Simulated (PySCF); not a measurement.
# One molecule, many functionals

1,1-dichloropropane, C₃H₆Cl₂.
Atom-mapped SMILES: `[CH3:1][CH2:2][CH:3]([Cl:4])[Cl:5]` (hydrogens: H6, H7, H8 on C1; H9, H10 on C2; H11 on C3)

Cartesian coordinates in Å at the PBE0-D3(BJ)/def2-SVP level; atoms count from 1:
```xyz
11
C3H6Cl2 angstrom
C     -0.2572   -0.7401   -1.0540
C      0.6086    0.1500   -0.1825
C     -0.0450    0.6364    1.0953
Cl    -1.4821    1.6395    0.7544
Cl    -0.4756   -0.7240    2.1688
H     -0.5609   -1.6461   -0.5098
H     -1.1680   -0.2122   -1.3718
H      0.2929   -1.0485   -1.9545
H      0.9233    1.0496   -0.7377
H      1.5303   -0.3772    0.1160
H      0.6337    1.2727    1.6755
```

Linear-response calculations in the def2-SVPD basis (PySCF; singlets by full response, triplets Tamm–Dancoff, core orbitals frozen in the response; HF means time-dependent Hartree–Fock). 'Strongest' is the level of largest summed f among the singlets computed (10 roots, of which the last may lack a degenerate partner); it can jump between rows when another state enters that window. S1 is the lowest singlet of each run and needn't be the same state throughout; f(S1) is that of one state. The structure is a single PBE0-D3(BJ)/def2-SVP conformer in the gas phase; no vibrational or solvent corrections.

```tsv
functional	kind	S1 (eV)	f(S1)	strongest (eV)	T1 (eV)	HOMO (eV)	gap (eV)	ionisation energy, ΔSCF (eV)
LDA	LDA	6.28	0.001	7.22	5.91	-7.39	6.08	10.48
PBE	GGA	6.30	0.001	6.48	5.85	-7.29	6.13	10.35
B3LYP	global hybrid, 20% exact exchange	6.78	0.001	7.81	6.19	-8.43	8.03	10.77
PBE0	global hybrid, 25% exact exchange	6.93	0.001	8.11	6.29	-8.70	8.58	10.83
BHandHLYP	global hybrid, 50% exact exchange	7.34	0.001	8.64	6.60	-9.96	10.80	11.13
CAM-B3LYP	range-separated hybrid	7.07	0.001	8.38	6.39	-10.08	10.99	11.09
wB97X-D	range-separated hybrid	7.10	0.001	9.04	6.48	-10.59	12.23	11.04
LC-wPBE	range-separated hybrid	7.32	0.000	9.10	6.55	-11.53	13.59	11.41
HF	Hartree–Fock	8.07	0.001	10.50	7.10	-11.99	14.57	not settled
```

S1 runs from 6.28 eV (LDA) to 8.07 eV (HF), a spread of 1.80 eV, while the orbital gap spreads over 8.5 eV. Along PBE (0%), B3LYP (20%), PBE0 (25%), BHandHLYP (50%), HF (100%) S1 rises with the share of exact exchange. −ε(HOMO) comes closest to its own ΔSCF ionisation energy with LC-wPBE (+0.12 eV) and misses most with LDA (-3.09 eV). 'Not settled' means that the ion's SCF failed to converge or may have ended in another state than the lowest.

Time and hardware: 9 timed runs behind this (inputs of 11 atoms) took 24 s to 2 min of wall time each (median 90 s), on one thread of Arm Neoverse V1. Among them: TDDFT HF/def2-SVPD, 24 s; TDDFT BHandHLYP/def2-SVPD, 67 s; TDDFT LDA/def2-SVPD, 73 s; TDDFT CAM-B3LYP/def2-SVPD, 1.7 min; TDDFT wB97X-D/def2-SVPD, 1.7 min; TDDFT LC-wPBE/def2-SVPD, 2 min. Each time covers all that its run computed. The hosts were shared, so the times are rough.
